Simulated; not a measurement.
A set of related cells and their volume per atom.

Cell A: Si (diamond, Fd-3m), 2 atoms in the cell, k-point mesh 10×10×10 on the run's own vectors.
```xyz
2
Lattice="0.0000 2.7349 2.7349 2.7349 0.0000 2.7349 2.7349 2.7349 0.0000" Properties=species:S:1:pos:R:3 pbc="T T T"
Si     4.1023     4.1023     4.1023
Si     2.7349     2.7349     2.7349
```

Cell B: Si (Ia-3), 8 atoms in the cell; this is a cell whose start was taken from, or built on, an entry of a structure database, and that this text hasn't matched to a measured one, k-point mesh 8×8×8 on the run's own vectors.
```
CELL_PARAMETERS angstrom
     -3.32881     3.32881     3.32881
      3.32881    -3.32881     3.32881
      3.32881     3.32881    -3.32881
ATOMIC_POSITIONS crystal
  Si 0.20300 0.20300 0.20300
  Si 0.79700 0.79700 0.79700
  Si 0.00000 0.29700 0.50000
  Si 0.00000 0.70300 0.50000
  Si 0.29700 0.50000 0.00000
  Si 0.70300 0.50000 0.00000
  Si 0.50000 0.00000 0.29700
  Si 0.50000 0.00000 0.70300
```

Computed with an electronic-structure code (plane waves, PAW), its PAW set soft_1. Each column's cells are at rest at that level. The structures are the rest points that the relaxations reached, not proven lowest. The meshes named are those of the closing points.

Values (Å³):

```csv
system,PBE,r2SCAN (own geometry)
A,20.46,20.17
B,18.44,18.36
```

With PBE the value of A exceeds that of B by 2.02 Å³. With r2SCAN (own geometry) the value of A exceeds that of B by 1.81 Å³.

The program is a code for electronic structure.
